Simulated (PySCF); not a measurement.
# SiBH3 (triplet): open-shell or spin-flip excitations

Aim: compute the open-shell or spin-flip excitations of SiBH3 (triplet) (`B[SiH]`).

Computed with PySCF 2.14.0 and routines of our own; the level stands in each step. Atoms count from 0.

## Step 1: The starting structure

5 atoms, charge 0, multiplicity 3; geometry from: GFN2-xTB.

## Step 2: Open-shell or spin-flip excitations: unrestricted TDA B3LYP/def2-SVPD

Job settings and geometry (Å):

```
{"job": {"kind": "uabs", "xc": "B3LYP", "basis": "def2-SVPD", "nstates": 10, "tda": true}, "charge": 0, "multiplicity": 3}
B     -0.746333    -0.009733    -0.018735
Si     1.062654    -0.514699    -0.006677
H     -1.601233    -0.815505    -0.076872
H     -1.051848     1.128586     0.029713
H      2.345380     0.214204     0.055386
```

Method: unrestricted TDA B3LYP/def2-SVPD, vertical, gas phase, core orbitals frozen in the response.

Launch:

```bash
> OMP_NUM_THREADS=1 python excited_run.py task.json out
```

This one command runs all jobs of the session in turn.

The program printed:

```text
coarse grid: 4576 points
cycle   1  E = -315.8587778141  dE = -4.241e-02  |g| = 1.916e-01  |ddm| = 1.681e+00
cycle   2  E = -315.8357538952  dE =  2.302e-02  |g| = 2.501e-01  |ddm| = 8.505e-01
cycle   3  E = -315.8947781172  dE = -5.902e-02  |g| = 1.412e-02  |ddm| = 4.926e-01
cycle   4  E = -315.8950740854  dE = -2.960e-04  |g| = 8.225e-03  |ddm| = 5.654e-02
cycle   5  E = -315.8951531757  dE = -7.909e-05  |g| = 1.981e-03  |ddm| = 2.004e-02
cycle   6  E = -315.8951612785  dE = -8.103e-06  |g| = 6.766e-04  |ddm| = 9.384e-03
final grid: 39256 points
cycle   7  E = -315.9370507876  dE = -7.595e-06  |g| = 4.455e-04  |ddm| = 1.570e-02
cycle   8  E = -315.9370509796  dE = -1.921e-07  |g| = 2.564e-04  |ddm| = 1.661e-03
cycle   9  E = -315.9370510389  dE = -5.921e-08  |g| = 5.025e-05  |ddm| = 7.593e-04
cycle  10  E = -315.9370510441  dE = -5.220e-09  |g| = 2.882e-05  |ddm| = 1.999e-04
cycle  11  E = -315.9370510451  dE = -1.041e-09  |g| = 1.532e-05  |ddm| = 1.144e-04
cycle  12  E = -315.9370510454  dE = -2.887e-10  |g| = 3.774e-06  |ddm| = 4.162e-05
converged SCF energy = -315.9370510454

Static polarisability (au): isotropic 51.450, principal 40.612 43.973 69.767

<S^2> of the reference = 2.0026 (exact 2.0000)

Excitations
state   eV       nm        f      <S^2>   main configurations
  1   3.2439    382.2   0.00332   2.038   Ha->La 0.89, Hb->Lb 0.09
  2   3.7300    332.4   0.00085   2.024   Hb->Lb 0.89, Ha->La 0.09
  3   3.8204    324.5   0.07778   2.006   H-1a->La 0.78, Hb->L+1b 0.15
  4   4.4546    278.3   0.00016   2.101   H-1b->Lb 0.96
  5   4.6933    264.2   0.04986   2.018   Hb->L+1b 0.82, H-1a->La 0.12
  6   5.0823    244.0   0.00012   2.025   Ha->L+1a 0.90
  7   5.2441    236.4   0.03658   2.015   H-1a->L+1a 0.88
  8   5.6860    218.1   0.06652   2.027   H-1b->L+1b 0.76, Ha->L+2a 0.19
  9   5.7489    215.7   0.04813   2.016   Ha->L+2a 0.73, H-1b->L+1b 0.17
 10   5.8954    210.3   0.07992   2.008   H-1a->L+2a 0.91
```

Run time: 3.4 s. Hardware: 1 thread of Arm Neoverse V2, shared host; peak memory 0.29 GiB.

From this job:

```
quantity  value
    ⟨S²⟩  2.003
```

Löwdin spin populations:

```
atom  value (e)
  B0       0.48
 Si1       1.28
  H2       0.03
  H3       0.06
  H4       0.15
```

With diffuse functions Löwdin's scheme smears the spin, so small populations can have the wrong sign.

Orbitals, density, ELF and potential are computed afterwards from the orbital file.

ELF in a plane through or near 5 of the atoms.

Ten even steps from '0' (0.00) to '9' (1.00):
```
0000000000000000000000000000
0000000002210000000000000000
0000000246653000000000000000
0000002678887200000000000000
0000014789998410036761000000
0000024899998410179995100000
0000013789777532699999500000
0000023671330775899999600000
0000267871772785799999500000
0004899991571974569995100000
0006999998215964545421000000
0005999999535668998420000000
0003899997322369999730000000
0000388872100279999950000000
0000013320000169999950000000
0000000000000049999730000000
0000000000000015775200000000
0000000000000000000000000000
0000000000000000000000000000
0000000000000000000000000000
```
The map spans 9.9 Å across and 7.5 Å up, centred on the molecule. Atoms in the plane (x, y in Å): B0 (0.7, 0.0), Si1 (-1.1, 0.5), H2 (1.6, 0.8), H3 (1.0, -1.1), H4 (-2.3, -0.2).

On the surface of density 0.002 e/bohr³ the electrostatic potential runs from -0.36 to 0.97 V.

The spin density lies nearest to Si1 65 %; B0 18 %; H4 10 %.

## Step 3: Open-shell or spin-flip excitations: collinear spin-flip TDA M06-2X/def2-SVPD

Job settings and geometry (Å):

```
{"job": {"kind": "uabs", "xc": "M06-2X", "basis": "def2-SVPD", "nstates": 8, "spin_flip": true}, "charge": 0, "multiplicity": 3}
B     -0.746333    -0.009733    -0.018735
Si     1.062654    -0.514699    -0.006677
H     -1.601233    -0.815505    -0.076872
H     -1.051848     1.128586     0.029713
H      2.345380     0.214204     0.055386
```

Level: collinear spin-flip TDA M06-2X/def2-SVPD, vertical, gas phase, core orbitals frozen in the response.

The program printed:

```text
coarse grid: 19008 points
cycle   1  E = -315.8509521091  dE = -3.107e-02  |g| = 1.479e-01  |ddm| = 1.561e+00
cycle   2  E = -315.8655814593  dE = -1.463e-02  |g| = 1.084e-01  |ddm| = 6.473e-01
cycle   3  E = -315.8759820633  dE = -1.040e-02  |g| = 1.938e-02  |ddm| = 2.430e-01
cycle   4  E = -315.8767008420  dE = -7.188e-04  |g| = 7.280e-03  |ddm| = 9.028e-02
cycle   5  E = -315.8768178051  dE = -1.170e-04  |g| = 3.037e-03  |ddm| = 2.545e-02
cycle   6  E = -315.8768514149  dE = -3.361e-05  |g| = 1.144e-03  |ddm| = 1.789e-02
cycle   7  E = -315.8768556865  dE = -4.272e-06  |g| = 3.148e-04  |ddm| = 7.185e-03
final grid: 39256 points
cycle   8  E = -315.8767601582  dE = -2.878e-06  |g| = 3.745e-04  |ddm| = 6.349e-03
cycle   9  E = -315.8767604788  dE = -3.206e-07  |g| = 1.729e-04  |ddm| = 1.275e-03
cycle  10  E = -315.8767605703  dE = -9.154e-08  |g| = 7.511e-05  |ddm| = 8.678e-04
cycle  11  E = -315.8767605864  dE = -1.612e-08  |g| = 3.811e-05  |ddm| = 2.952e-04
cycle  12  E = -315.8767605903  dE = -3.910e-09  |g| = 1.271e-05  |ddm| = 1.925e-04
cycle  13  E = -315.8767605908  dE = -4.844e-10  |g| = 4.047e-06  |ddm| = 7.379e-05
converged SCF energy = -315.8767605908

<S^2> of the reference = 2.0046 (exact 2.0000)

Spin-flip excitations, energies against the reference
state   eV       nm        f      <S^2>   main configurations
  1  -0.4120        -   0.00000   1.773   Ha->L+1b 0.75, H-1a->Lb 0.19
  2   0.1485   2212.0   0.00096   0.257   H-1a->Lb 0.80, Ha->L+1b 0.18
  3   0.2697   1818.5   0.00266   0.070   Ha->Lb 0.80, H-1a->L+1b 0.16
  4   1.0384    854.8   0.00058   0.075   H-1a->L+1b 0.80, Ha->Lb 0.17
  5   3.3019    333.8   0.01927   1.039   H-2a->Lb 0.46, Ha->L+3b 0.40
  6   3.6039    308.7   0.04710   1.008   H-1a->L+3b 0.93
  7   3.9282    285.7   0.00997   1.072   H-2a->Lb 0.42, Ha->L+3b 0.36, H-3a->Lb 0.11
  8   4.1665    270.8   0.05918   0.999   H-1a->L+2b 0.86
```

Run time: 2.9 s. Hardware: 1 thread of Arm Neoverse V2, shared host; peak memory 0.3 GiB.

The ⟨S²⟩ below is that of the reference state, of multiplicity 3.

From this job:

```
               quantity     value
low spin less high spin  0.560 eV
                   ⟨S²⟩     2.005
```

## Step 4: Open-shell or spin-flip excitations: unrestricted TDA B3LYP/def2-SVPD

Job settings and geometry (Å):

```
{"job": {"kind": "uabs", "xc": "B3LYP", "basis": "def2-SVPD", "nstates": 15, "tda": true, "scf": {"aux": "def2-universal-jfit", "max_cycle": 52}}, "charge": 0, "multiplicity": 3}
B     -0.671700    -0.008760    -0.016862
Si     0.956389    -0.463229    -0.006009
H     -1.441110    -0.733955    -0.069185
H     -0.946663     1.015727     0.026742
H      2.110842     0.192784     0.049847
```

Level: unrestricted TDA B3LYP/def2-SVPD, vertical, gas phase, core orbitals frozen in the response.

The program printed:

```text
final grid: 39256 points
cycle   1  E = -315.4684473312  dE =  2.711e-01  |g| = 2.547e-01  |ddm| = 2.135e+00
cycle   2  E = -315.4405671013  dE =  2.788e-02  |g| = 3.091e-01  |ddm| = 1.133e+00
cycle   3  E = -315.5237861774  dE = -8.322e-02  |g| = 1.583e-02  |ddm| = 6.913e-01
cycle   4  E = -315.5241363568  dE = -3.502e-04  |g| = 6.455e-03  |ddm| = 7.114e-02
cycle   5  E = -315.5241874669  dE = -5.111e-05  |g| = 1.579e-03  |ddm| = 1.928e-02
cycle   6  E = -315.5241915386  dE = -4.072e-06  |g| = 5.430e-04  |ddm| = 8.960e-03
cycle   7  E = -315.5241920820  dE = -5.433e-07  |g| = 1.146e-04  |ddm| = 2.629e-03
cycle   8  E = -315.5241921054  dE = -2.337e-08  |g| = 3.063e-05  |ddm| = 7.311e-04
cycle   9  E = -315.5241921065  dE = -1.113e-09  |g| = 9.178e-06  |ddm| = 1.707e-04
cycle  10  E = -315.5241921066  dE = -9.584e-11  |g| = 2.311e-06  |ddm| = 3.017e-05
converged SCF energy = -315.5241921066

Static polarisability (au): isotropic 44.812, principal 37.620 39.179 57.636

<S^2> of the reference = 2.0024 (exact 2.0000)

Excitations
state   eV       nm        f      <S^2>   main configurations
  1   3.3090    374.7   0.00387   2.027   Ha->La 0.71, Hb->Lb 0.27
  2   3.6269    341.8   0.00304   2.015   Hb->Lb 0.72, Ha->La 0.26
  3   4.4412    279.2   0.07338   2.007   H-1a->La 0.72, Hb->L+1b 0.20
  4   4.5920    270.0   0.00030   2.051   H-1b->Lb 0.97
  5   5.1032    243.0   0.04455   2.018   Hb->L+1b 0.76, H-1a->La 0.16
  6   5.2552    235.9   0.01848   2.016   Ha->L+1a 0.92
  7   5.7953    213.9   0.03893   2.012   Ha->L+2a 0.90
  8   5.9535    208.3   0.12107   2.008   H-1a->L+1a 0.94
  9   6.3489    195.3   0.00951   2.022   Ha->L+3a 0.57, H-1b->L+1b 0.31
 10   6.4336    192.7   0.16698   2.019   H-1b->L+1b 0.59, Ha->L+3a 0.26
 11   6.5709    188.7   0.00585   2.188   H-1a->L+2a 0.67, H-1a->L+3a 0.12, H-2a->La 0.12
 12   6.6876    185.4   0.00044   3.271   H-2a->La 0.66, H-2b->Lb 0.12, H-1a->L+2a 0.10, Hb->L+2b 0.10
 13   6.9152    179.3   0.01313   2.048   Ha->L+5a 0.74, H-1a->L+3a 0.10
 14   6.9435    178.6   0.05073   2.016   Ha->L+4a 0.85
 15   7.0576    175.7   0.02388   2.010   H-1a->L+3a 0.59, H-1a->L+2a 0.16, H-2b->Lb 0.11
```

Run time: 3 s. Hardware: 1 thread of Arm Neoverse V2, shared host; peak memory 0.3 GiB.

The run ended normally, but its values are not to be used for the molecule: all coordinates were scaled by 0.9; the fitting basis def2-universal-jfit is not made for Coulomb and exchange fitting here.

## Step 5: Open-shell or spin-flip excitations: unrestricted TDA wB97X-D/3-21G

Job settings and geometry (Å):

```
{"job": {"kind": "uabs", "xc": "wB97X-D", "basis": "3-21G", "nstates": 15, "tda": true, "grid": 4, "scf": {"guess": "atom", "fallback": true}}, "charge": 0, "multiplicity": 3}
B     -0.746333    -0.009733    -0.018735
Si     1.062654    -0.514699    -0.006677
H     -1.601233    -0.815505    -0.076872
H     -1.051848     1.128586     0.029713
H      2.345380     0.214204     0.055386
```

Method: unrestricted TDA wB97X-D/3-21G, vertical, gas phase, core orbitals frozen in the response.

The program printed:

```text
final grid: 104152 points
cycle   1  E = -314.2994547280  dE =  1.289e-01  |g| = 1.546e-01  |ddm| = 1.489e+00
cycle   2  E = -314.3165607985  dE = -1.711e-02  |g| = 9.052e-02  |ddm| = 3.834e-01
cycle   3  E = -314.3233610621  dE = -6.800e-03  |g| = 1.488e-02  |ddm| = 1.353e-01
cycle   4  E = -314.3241214725  dE = -7.604e-04  |g| = 6.099e-03  |ddm| = 5.547e-02
cycle   5  E = -314.3242996786  dE = -1.782e-04  |g| = 2.459e-03  |ddm| = 2.921e-02
cycle   6  E = -314.3243276360  dE = -2.796e-05  |g| = 5.766e-04  |ddm| = 1.574e-02
cycle   7  E = -314.3243289638  dE = -1.328e-06  |g| = 1.531e-04  |ddm| = 4.402e-03
cycle   8  E = -314.3243290376  dE = -7.375e-08  |g| = 5.270e-05  |ddm| = 9.520e-04
cycle   9  E = -314.3243290456  dE = -8.042e-09  |g| = 1.348e-05  |ddm| = 3.048e-04
cycle  10  E = -314.3243290462  dE = -6.085e-10  |g| = 4.174e-06  |ddm| = 6.385e-05
converged SCF energy = -314.3243290462

Static polarisability (au): isotropic 36.868, principal 21.620 27.773 61.210

<S^2> of the reference = 2.0020 (exact 2.0000)

Excitations
state   eV       nm        f      <S^2>   main configurations
  1   3.5946    344.9   0.00152   2.066   Ha->La 0.65, Hb->Lb 0.33
  2   3.8612    321.1   0.00589   2.029   Hb->Lb 0.66, Ha->La 0.32
  3   4.1121    301.5   0.08237   2.006   H-1a->La 0.75, Hb->L+1b 0.19
  4   4.6285    267.9   0.00087   2.137   H-1b->Lb 0.92
  5   4.8662    254.8   0.06280   2.012   Hb->L+1b 0.78, H-1a->La 0.17
  6   5.9863    207.1   0.00450   2.035   Ha->L+1a 0.96
  7   6.0500    204.9   0.02711   2.014   H-1a->L+1a 0.93
  8   6.2802    197.4   0.07075   2.031   H-1b->L+1b 0.91
  9   6.5574    189.1   0.00090   3.416   H-2a->La 0.84
 10   7.1061    174.5   0.00151   2.474   Hb->L+2b 0.51, H-2b->Lb 0.26, H-3a->La 0.10
 11   7.3189    169.4   0.00040   2.944   H-3a->La 0.84
 12   8.0461    154.1   0.00678   2.278   H-2b->Lb 0.42, H-1a->L+2a 0.28, Hb->L+2b 0.26
 13   8.0715    153.6   0.10877   2.043   Ha->L+2a 0.83
 14   8.2388    150.5   0.01662   2.110   H-1a->L+2a 0.71, H-2b->Lb 0.17, Hb->L+2b 0.10
 15   8.4297    147.1   0.00414   2.619   H-1b->L+2b 0.91
```

Wall time 2.6 s (1 thread of Arm Neoverse V2, shared host); peak memory 0.31 GiB.

From this job:

```
quantity  value
    ⟨S²⟩  2.002
```

## Step 6: What came out

| quantity | value |
| --- | --- |
| lowest and brightest state of nearly pure spin, of 10 (step 2, unrestricted TDA B3LYP/def2-SVPD) | 3.24 eV; 5.90 eV, f = 0.080 |
| surface potential, least and greatest | -0.36 V and 0.97 V |
| low spin less high spin (step 3, collinear spin-flip TDA M06-2X/def2-SVPD) | 0.560 eV |
| lowest and brightest state of nearly pure spin, of 15 (step 5, unrestricted TDA wB97X-D/3-21G) | 3.59 eV; 8.07 eV, f = 0.109 |
| runs | 0 failed, 1 ended on unsound input |

In steps 2, 3, 5 the triplet was assumed, and a singlet may lie lower. States whose ⟨S²⟩ lies well above the reference's are mixtures of spin states, an artefact of the unrestricted response, and are left out of the summary. The lowest state of nearly pure spin runs from 3.24 to 3.59 eV over the runs.
